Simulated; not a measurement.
Input (r2SCANh/def2-TZVPD):

Input:
```yaml
crystal:
  periodic: [false, false, false]
  atoms:
    - {symbol: C, position_ang: [-0.12186025, -1.69074357, 0.02215318]}
    - {symbol: C, position_ang: [0.54218933, -0.56026688, 0.01153545]}
    - {symbol: C, position_ang: [-0.07823455, 0.72517373, -0.01044128]}
    - {symbol: H, position_ang: [0.10845327, -2.74335182, 0.03814959]}
    - {symbol: H, position_ang: [1.63433789, -0.55645278, 0.01934692]}
    - {symbol: N, position_ang: [-0.54219405, 1.77926070, -0.02814008]}
basis:
  gaussian:
    orbitals: def2-TZVPD
hamiltonian:
  xc: {name: r2SCANh}
magnetization: {spin_polarized: true, initial_magnetization: 1}
output: {forces: true}
```

Output:

```
Functional definition: r2SCANh
integrals: 0.05 GiB planned
803 factors; their error is unknown
mean field: 0.82 GiB planned
mean field evaluation 1: about -4623.1333 eV, gradient 3.5e1 eV
mean field evaluation 2: about -4618.8541 eV, gradient 4.5e1 eV
mean field evaluation 4: about -4628.5524 eV, gradient 2.7e0 eV
mean field evaluation 8: about -4628.6015 eV, gradient 2.4e-1 eV
mean field evaluation 16: about -4628.5924 eV, gradient 2.7e-3 eV
mean field -4628.59239790 eV, -170.0976332503 hartree, gradient 8.4e-5 eV, S^2 0.776536; 0 other end points of the search recorded, 0 dependent functions left out
the calculation of the forces begins
reference -4628.59241023 eV, -170.0976337032 hartree; 14, 13 occupied and 152, 153 virtual orbitals, 803 factors
Total energy: -4628.59241023 eV, -170.0976337032 hartree
Atom 0 at    -0.121860    -1.690744     0.022153 Å, force    -0.057305    -0.038548     0.000112 eV/Å
Atom 1 at     0.542189    -0.560267     0.011535 Å, force     0.003610     0.185548    -0.002501 eV/Å
Atom 2 at    -0.078235     0.725174    -0.010441 Å, force     0.088235    -0.235774     0.003847 eV/Å
Atom 3 at     0.108453    -2.743352     0.038150 Å, force     0.007662     0.033974    -0.000408 eV/Å
Atom 4 at     1.634338    -0.556453     0.019347 Å, force    -0.026694     0.012577    -0.000364 eV/Å
Atom 5 at    -0.542194     1.779261    -0.028140 Å, force    -0.015508     0.042222    -0.000687 eV/Å
Dipole moment:     0.413298    -0.796707     0.013828 e Å
```

It need not be the lowest isomer of its formula.
